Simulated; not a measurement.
Start from `COC(N)N` and change one atom or group to get `CC(N)N`.

PBE0-D4/def2-TZVP geometries, multiplicity 1. Each molecule was computed in one conformer, which needn't be the lowest.

```tsv
property	`COC(N)N`
HOMO energy (PBE/def2-TZVPP) / eV	-5.67
LUMO energy (B3LYP/def2-TZVPP) / eV	0.79
HOMO–LUMO gap (B3LYP/def2-TZVPP) / eV	7.76
HOMO–LUMO gap (PBE/def2-TZVPP) / eV	5.99
LUMO energy (PBE/def2-TZVPP) / eV	0.32
HOMO–LUMO gap (PBE0/def2-TZVPP) / eV	8.37
```

(1) Give the same properties after the change, and the shifts. (Estimate.)

Answers

(1) Computed: 
```
                             property  `CC(N)N`  shift
    HOMO energy (PBE/def2-TZVPP) / eV     -5.30   0.37
  LUMO energy (B3LYP/def2-TZVPP) / eV      0.63  -0.16
HOMO–LUMO gap (B3LYP/def2-TZVPP) / eV      7.17  -0.59
  HOMO–LUMO gap (PBE/def2-TZVPP) / eV      5.47  -0.52
    LUMO energy (PBE/def2-TZVPP) / eV      0.18  -0.14
 HOMO–LUMO gap (PBE0/def2-TZVPP) / eV      7.74  -0.63
```

With PBE0 the HOMO rises by 0.47 eV and the LUMO falls by 0.17 eV, so the gap narrows by about 0.64 eV. PBE moves the HOMO by 0.37 eV and ωB97M-V by 0.50 eV.

B3LYP here is the variant with VWN-RPA as its local correlation; programs differ in this.

Positive LUMOs are unbound, so they and the gaps depend on the basis.

Wall times of runs on species here (12 to 13 atoms): PBE0-D4/def2-TZVPP single point (2 runs), 1.9 to 3.9 s each on 2 to 4 threads; PBE0-D4/def2-TZVP vibrational analysis, 3.5 min on 2 threads. They ran on Intel Xeon Platinum 8259CL or Intel Xeon Platinum 8488C. The hosts were shared, and the program was a development build.
